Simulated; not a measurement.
# C₂H₇FO: geometry optimisation

Aim: relax C₂H₇FO at this level.

Program: an electronic-structure code. Level of theory: RKS wB97X-V/def2-SVPD. These are calculated values, not measurements.

### 1 The starting structure

11 atoms, charge 0, spin multiplicity 1.

Atoms are counted from 1 here; the program's logs count them from 0.

Bond lengths: F1–H2 0.966 Å, C3–C4 1.520 Å, C3–H6 1.107 Å, C3–H7 1.106 Å, C3–H8 1.109 Å, C4–O5 1.442 Å, C4–H9 1.106 Å, C4–H10 1.111 Å, O5–H11 0.974 Å. Angles: C4–C3–H6 110.1°, C4–C3–H7 110.9°, C4–C3–H8 111.3°, H6–C3–H7 108.5°, H6–C3–H8 107.5°, H7–C3–H8 108.5°, C3–C4–O5 112.2°, C3–C4–H9 111.1°, C3–C4–H10 111.2°, O5–C4–H9 104.7°, O5–C4–H10 109.9°, H9–C4–H10 107.4°, C4–O5–H11 109.5°.

Coordinates:

```csv
atom,x (Å),y (Å),z (Å)
F1,0.3910,0.6783,-3.1916
H2,0.3778,0.2189,-2.3422
C3,-0.0453,-0.2681,1.5210
C4,-0.1111,0.3978,0.1567
O5,0.3025,-0.4878,-0.9037
H6,-0.3347,0.4526,2.3099
H7,0.9778,-0.6300,1.7343
H8,-0.7432,-1.1272,1.5832
H9,0.5872,1.2529,0.0962
H10,-1.1310,0.7871,-0.0507
H11,-0.2710,-1.2745,-0.9129
```

### 2 Relaxation

File input.yaml:

```yaml
crystal:
  periodic: [false, false, false]
  atoms:
    - { symbol: F, position_ang: [0.391043, 0.67829, -3.19164] }
    - { symbol: H, position_ang: [0.377814, 0.218896, -2.342237] }
    - { symbol: C, position_ang: [-0.045261, -0.26811, 1.520981] }
    - { symbol: C, position_ang: [-0.111121, 0.397833, 0.15671] }
    - { symbol: O, position_ang: [0.302532, -0.487774, -0.903749] }
    - { symbol: H, position_ang: [-0.334676, 0.45264, 2.309868] }
    - { symbol: H, position_ang: [0.977766, -0.629988, 1.734263] }
    - { symbol: H, position_ang: [-0.743216, -1.127189, 1.583222] }
    - { symbol: H, position_ang: [0.587206, 1.252904, 0.096201] }
    - { symbol: H, position_ang: [-1.130958, 0.787108, -0.050677] }
    - { symbol: H, position_ang: [-0.271029, -1.274508, -0.912941] }
basis:
  gaussian: { orbitals: def2-SVPD }
hamiltonian:
  xc: { name: wB97X-V }
output:
  forces: true
relax:
  f_tol: 0.003
  max_steps: 120
```

Started as:

```sh
$ dft run input.yaml --threads 1 --pin off --max-ram 2560MiB --backend cpu --events-out ev --progress --plain --runs-dir out
```

Standard output:

```text
Warning: RAYON_NUM_THREADS=1 ignored (pool sized by the plan → 1); use --threads N
The last accepted step is kept in <dir> (removed where the run ends without a failure and the disk answers)
Engine: dft, aarch64-unknown-linux-gnu
Functional definition: wB97X-V
  parameter omega = 0.3/bohr
  parameter cx = 0.167
  parameter cx1 = 0.603
  parameter cx2 = 1.194
  parameter css0 = 0.556
  parameter css1 = -0.257
  parameter cos0 = 1.219
  parameter cos1 = -1.850
  parameter b = 6.0
  parameter c = 0.01
  exchange = spin_sum(e_x_unif_sr(omega)*poly(b97_u_x, 1 - cx, cx1, cx2)) + cx*exact_x_sr(omega) + exact_x_lr(omega)
  correlation = spin_sum(e_c_pw_same_spin*poly(b97_u_same, css0, css1))
      + integral(e_c_pw_opposite_spin*poly(b97_u_opposite, cos0, cos1)) + vv10(b, c)
1156 factors; their error is unknown
504 factors; integrals over basis functions are off by at most 3.2e-6 eV
mean field evaluation 1: about -6941.7951 eV, gradient 4.6e1 eV
mean field evaluation 2: about -6942.7545 eV, gradient 4.3e1 eV
mean field evaluation 4: about -6945.5857 eV, gradient 1.3e0 eV
mean field evaluation 8: about -6945.5727 eV, gradient 2.6e-1 eV
mean field evaluation 16: about -6945.5728 eV, gradient 1.8e-5 eV
mean field -6945.57279013 eV, -255.2450921589 hartree, gradient 1.8e-5 eV, S^2 0.000000; 0 other end points of the search recorded, 0 dependent functions left out
the calculation of the forces begins
reference -6945.57278785 eV, -255.2450920751 hartree; 18, 18 occupied and 124, 124 virtual orbitals, 1156 factors
relax step   1: F+E_penalty+E_count = -6945.57279013 eV  Δ(F+E_penalty+E_count) = +0.000e0 eV  max|allowed force component| = 5.980e-1 eV/Å  Δτ_max = 0.0000 Å  (27 SCF iters, accepted)
these checks for a lower state are left out or cut short: starts, cluster_reference, orbital_swaps, neighbouring_geometries, increment
1156 factors; their error is unknown
504 factors; integrals over basis functions are off by at most 3.1e-6 eV
mean field -6945.58520107 eV, -255.2455482525 hartree, gradient 2.0e-5 eV, S^2 0.000000; 0 other end points of the search recorded, 0 dependent functions left out
the calculation of the forces begins
reference -6945.58519879 eV, -255.2455481689 hartree; 18, 18 occupied and 124, 124 virtual orbitals, 1156 factors
relax step   2: F+E_penalty+E_count = -6945.58520107 eV  Δ(F+E_penalty+E_count) = -1.241e-2 eV  max|allowed force component| = 2.499e-1 eV/Å  Δτ_max = 0.0142 Å  (33 SCF iters, accepted)
these checks for a lower state are left out or cut short: starts, cluster_reference, orbital_swaps, neighbouring_geometries, increment
1156 factors; their error is unknown
504 factors; integrals over basis functions are off by at most 3.1e-6 eV
mean field -6945.58749689 eV, -255.2456326225 hartree, gradient 2.0e-5 eV, S^2 0.000000; 0 other end points of the search recorded, 0 dependent functions left out
the calculation of the forces begins
reference -6945.58749462 eV, -255.2456325389 hartree; 18, 18 occupied and 124, 124 virtual orbitals, 1156 factors
relax step   3: F+E_penalty+E_count = -6945.58749689 eV  Δ(F+E_penalty+E_count) = -2.296e-3 eV  max|allowed force component| = 6.185e-2 eV/Å  Δτ_max = 0.0121 Å  (33 SCF iters, accepted)
these checks for a lower state are left out or cut short: starts, cluster_reference, orbital_swaps, neighbouring_geometries, increment
1156 factors; their error is unknown
504 factors; integrals over basis functions are off by at most 3.1e-6 eV
mean field evaluation 32: about -6945.6036 eV, gradient 1.4e0 eV
mean field -6945.58799655 eV, -255.2456509846 hartree, gradient 2.0e-5 eV, S^2 0.000000; 0 other end points of the search recorded, 0 dependent functions left out
the calculation of the forces begins
reference -6945.58799427 eV, -255.2456509009 hartree; 18, 18 occupied and 124, 124 virtual orbitals, 1156 factors
relax step   4: F+E_penalty+E_count = -6945.58799655 eV  Δ(F+E_penalty+E_count) = -4.997e-4 eV  max|allowed force component| = 2.246e-2 eV/Å  Δτ_max = 0.0150 Å  (33 SCF iters, accepted)
these checks for a lower state are left out or cut short: starts, cluster_reference, orbital_swaps, neighbouring_geometries, increment
1156 factors; their error is unknown
504 factors; integrals over basis functions are off by at most 3.1e-6 eV
mean field -6945.58822161 eV, -255.2456592553 hartree, gradient 2.0e-5 eV, S^2 0.000000; 0 other end points of the search recorded, 0 dependent functions left out
the calculation of the forces begins
reference -6945.58821933 eV, -255.2456591715 hartree; 18, 18 occupied and 124, 124 virtual orbitals, 1156 factors
relax step   5: F+E_penalty+E_count = -6945.58822161 eV  Δ(F+E_penalty+E_count) = -2.251e-4 eV  max|allowed force component| = 1.291e-2 eV/Å  Δτ_max = 0.0217 Å  (33 SCF iters, accepted)
these checks for a lower state are left out or cut short: starts, cluster_reference, orbital_swaps, neighbouring_geometries, increment
1156 factors; their error is unknown
504 factors; integrals over basis functions are off by at most 3.1e-6 eV
mean field -6945.58834547 eV, -255.2456638070 hartree, gradient 2.0e-5 eV, S^2 0.000000; 0 other end points of the search recorded, 0 dependent functions left out
the calculation of the forces begins
reference -6945.58834319 eV, -255.2456637232 hartree; 18, 18 occupied and 124, 124 virtual orbitals, 1156 factors
relax step   6: F+E_penalty+E_count = -6945.58834547 eV  Δ(F+E_penalty+E_count) = -1.239e-4 eV  max|allowed force component| = 1.688e-2 eV/Å  Δτ_max = 0.0221 Å  (33 SCF iters, accepted)
these checks for a lower state are left out or cut short: starts, cluster_reference, orbital_swaps, neighbouring_geometries, increment
1156 factors; their error is unknown
504 factors; integrals over basis functions are off by at most 3.1e-6 eV
mean field -6945.58848385 eV, -255.2456688924 hartree, gradient 2.0e-5 eV, S^2 0.000000; 0 other end points of the search recorded, 0 dependent functions left out
the calculation of the forces begins
reference -6945.58848156 eV, -255.2456688085 hartree; 18, 18 occupied and 124, 124 virtual orbitals, 1156 factors
relax step   7: F+E_penalty+E_count = -6945.58848385 eV  Δ(F+E_penalty+E_count) = -1.384e-4 eV  max|allowed force component| = 4.207e-2 eV/Å  Δτ_max = 0.0417 Å  (31 SCF iters, accepted)
these checks for a lower state are left out or cut short: starts, cluster_reference, orbital_swaps, neighbouring_geometries, increment
1156 factors; their error is unknown
504 factors; integrals over basis functions are off by at most 3.1e-6 eV
mean field evaluation 64: about -6945.5886 eV, gradient 1.5e-3 eV
mean field -6945.58856722 eV, -255.2456719564 hartree, gradient 2.0e-5 eV, S^2 0.000000; 0 other end points of the search recorded, 0 dependent functions left out
the calculation of the forces begins
reference -6945.58856494 eV, -255.2456718725 hartree; 18, 18 occupied and 124, 124 virtual orbitals, 1156 factors
relax step   8: F+E_penalty+E_count = -6945.58856722 eV  Δ(F+E_penalty+E_count) = -8.338e-5 eV  max|allowed force component| = 2.637e-2 eV/Å  Δτ_max = 0.0156 Å  (31 SCF iters, accepted)
these checks for a lower state are left out or cut short: starts, cluster_reference, orbital_swaps, neighbouring_geometries, increment
1156 factors; their error is unknown
504 factors; integrals over basis functions are off by at most 3.1e-6 eV
mean field -6945.58864448 eV, -255.2456747954 hartree, gradient 2.0e-5 eV, S^2 0.000000; 0 other end points of the search recorded, 0 dependent functions left out
the calculation of the forces begins
reference -6945.58864219 eV, -255.2456747115 hartree; 18, 18 occupied and 124, 124 virtual orbitals, 1156 factors
relax step   9: F+E_penalty+E_count = -6945.58864448 eV  Δ(F+E_penalty+E_count) = -7.725e-5 eV  max|allowed force component| = 6.740e-3 eV/Å  Δτ_max = 0.0201 Å  (33 SCF iters, accepted)
these checks for a lower state are left out or cut short: starts, cluster_reference, orbital_swaps, neighbouring_geometries, increment
1156 factors; their error is unknown
504 factors; integrals over basis functions are off by at most 3.1e-6 eV
mean field -6945.58866083 eV, -255.2456753963 hartree, gradient 2.0e-5 eV, S^2 0.000000; 0 other end points of the search recorded, 0 dependent functions left out
the calculation of the forces begins
reference -6945.58865854 eV, -255.2456753124 hartree; 18, 18 occupied and 124, 124 virtual orbitals, 1156 factors
relax step  10: F+E_penalty+E_count = -6945.58866083 eV  Δ(F+E_penalty+E_count) = -1.635e-5 eV  max|allowed force component| = 3.852e-3 eV/Å  Δτ_max = 0.0108 Å  (33 SCF iters, accepted)
these checks for a lower state are left out or cut short: starts, cluster_reference, orbital_swaps, neighbouring_geometries, increment
1156 factors; their error is unknown
504 factors; integrals over basis functions are off by at most 3.1e-6 eV
mean field -6945.58866402 eV, -255.2456755135 hartree, gradient 2.0e-5 eV, S^2 0.000000; 0 other end points of the search recorded, 0 dependent functions left out
the calculation of the forces begins
reference -6945.58866173 eV, -255.2456754296 hartree; 18, 18 occupied and 124, 124 virtual orbitals, 1156 factors
relax step  11: F+E_penalty+E_count = -6945.58866402 eV  Δ(F+E_penalty+E_count) = -3.190e-6 eV  max|allowed force component| = 1.685e-3 eV/Å  Δτ_max = 0.0033 Å  (34 SCF iters, accepted)
1156 factors; their error is unknown
504 factors; integrals over basis functions are off by at most 3.1e-6 eV
mean field evaluation 96: about -6945.6071 eV, gradient 8.4e-2 eV
mean field -6945.58866402 eV, -255.2456755135 hartree, gradient 2.3e-5 eV, S^2 0.000000; 1 other end points of the search recorded, 0 dependent functions left out
the calculation of the forces begins
reference -6945.58866173 eV, -255.2456754296 hartree; 18, 18 occupied and 124, 124 virtual orbitals, 1156 factors
Total energy: -6945.58866173 eV, -255.2456754296 hartree
Atom 0 at     0.547497     0.682067    -3.179045 Å, force     0.000056     0.000033     0.000481 eV/Å
Atom 1 at     0.435945     0.220312    -2.358550 Å, force    -0.000168     0.000169    -0.000847 eV/Å
Atom 2 at    -0.018561    -0.265545     1.519218 Å, force    -0.000771     0.000689     0.001604 eV/Å
Atom 3 at    -0.164325     0.394640     0.159409 Å, force     0.000991    -0.000691    -0.001060 eV/Å
Atom 4 at     0.202239    -0.489277    -0.905050 Å, force    -0.000613    -0.001685    -0.000814 eV/Å
Atom 5 at    -0.281286     0.447280     2.315532 Å, force     0.000026    -0.000006     0.000459 eV/Å
Atom 6 at     1.015744    -0.604073     1.676537 Å, force    -0.000115     0.000276    -0.000580 eV/Å
Atom 7 at    -0.690026    -1.134650     1.611765 Å, force     0.000024     0.000124    -0.000341 eV/Å
Atom 8 at     0.512963     1.254473     0.062760 Å, force    -0.000330     0.000016     0.000488 eV/Å
Atom 9 at    -1.193238     0.761604     0.002728 Å, force     0.000154    -0.000059     0.000544 eV/Å
Atom 10 at    -0.366852    -1.266727    -0.905303 Å, force     0.000746     0.001134     0.000066 eV/Å
Dipole moment:    -0.347241    -0.301869     0.857376 e Å
```

It took 3.5 min on 1 thread of Arm Neoverse V1, shared host; peak memory 0.4 GiB.

The steps of the relaxation:

```csv
step,energy from step 1 (eV),largest force component (eV/Å)
1,0.0000,0.5980
2,-0.0124,0.2499
3,-0.0147,0.0619
4,-0.0152,0.0225
5,-0.0154,0.0129
6,-0.0156,0.0169
7,-0.0157,0.0421
8,-0.0158,0.0264
9,-0.0159,0.0067
10,-0.0159,0.0039
11,-0.0159,0.0017
```

Bond lengths before and after, largest changes first:

```csv
bond,before (Å),after (Å),change (Å)
F1–H2,0.966,0.948,-0.018
C4–O5,1.442,1.431,-0.011
O5–H11,0.974,0.963,-0.010
C4–H10,1.111,1.104,-0.008
C4–H9,1.106,1.099,-0.007
C3–H6,1.107,1.101,-0.006
C3–H8,1.109,1.102,-0.006
C3–H7,1.106,1.100,-0.006
```

### 3 What came out

| quantity | value |
| --- | --- |
| energy gained | 0.0159 eV |
| root mean square move | 0.084 Å |
| dipole moment | 4.67 D |

In words: Bond lengths: F1–H2 0.948 Å, C3–C4 1.519 Å, C3–H6 1.101 Å, C3–H7 1.100 Å, C3–H8 1.102 Å, C4–O5 1.431 Å, C4–H9 1.099 Å, C4–H10 1.104 Å, O5–H11 0.963 Å. Angles: C4–C3–H6 110.1°, C4–C3–H7 110.6°, C4–C3–H8 111.1°, H6–C3–H7 108.7°, H6–C3–H8 107.7°, H7–C3–H8 108.6°, C3–C4–O5 111.9°, C3–C4–H9 111.1°, C3–C4–H10 111.2°, O5–C4–H9 105.1°, O5–C4–H10 109.8°, H9–C4–H10 107.6°, C4–O5–H11 110.3°. No frequencies were computed here.
